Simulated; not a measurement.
## C5H8 (Bicyclo[2.1.0]pentane): the vertical ionisation energy from total energies

C5H8: 13 atoms, total charge 0, spin state singlet. As SMILES, `C1CC2CC12`. Geometry: relaxed at PBE0-D4/def2-TZVP.

```csv
atom,x (Å),y (Å),z (Å)
C,-0.7957,0.7014,-0.6476
C,-0.9133,-0.7996,-0.2666
C,0.1891,-0.6078,0.7660
C,1.4198,-0.0850,0.1032
C,0.3043,0.8632,0.3926
H,-0.5131,0.9334,-1.6783
H,-1.7026,1.2548,-0.4022
H,-1.8817,-1.0310,0.1780
H,-0.7062,-1.5311,-1.0527
H,0.2239,-1.0645,1.7470
H,2.2887,0.0096,0.7440
H,1.6446,-0.3633,-0.9237
H,0.4420,1.7198,1.0403
```

Both states at this one shape; open shells run unrestricted unless said. 1 Eh = 27.2114 eV.

| level | program | singlet C5H8 (Eh) | doublet [C5H8]+ (Eh) |
| --- | --- | --- | --- |
| PBE/cc-pVDZ | unnamed code | -195.017567 | -194.677132 |
| r2SCAN/cc-pVDZ | unnamed code | -195.168314 | -194.827270 |
| B3LYP/6-31G* (spherical functions) | unnamed code | -195.276371 | -194.934647 |
| CCSD(T)/cc-pVDZ, 5 core orbitals frozen | unnamed code | -194.710262 | -194.362647 |

Problem. Work out the vertical ionisation energy at each level.

Solution. 
1. PBE/cc-pVDZ: -194.677132 − (-195.017567) = 0.340435 Eh = 9.26 eV.
2. r2SCAN/cc-pVDZ: -194.827270 − (-195.168314) = 0.341044 Eh = 9.28 eV.
3. B3LYP/6-31G* (spherical functions): -194.934647 − (-195.276371) = 0.341724 Eh = 9.30 eV.
4. CCSD(T)/cc-pVDZ: -194.362647 − (-194.710262) = 0.347615 Eh = 9.46 eV.

No measured value is set beside it here; the levels span 9.26 to 9.46 eV.

Timing: 8 timed runs behind this (inputs of 13 atoms) took 9.6 s to 4.8 min of wall time each (median 24 s), on one thread of Arm Neoverse V1. Launch command of the longest: `dft run run.yaml --threads 1 --pin off --max-ram 3480MiB --events-out events.jsonl --progress --plain --runs-dir runs`. The hosts were shared, and the program was a development build.
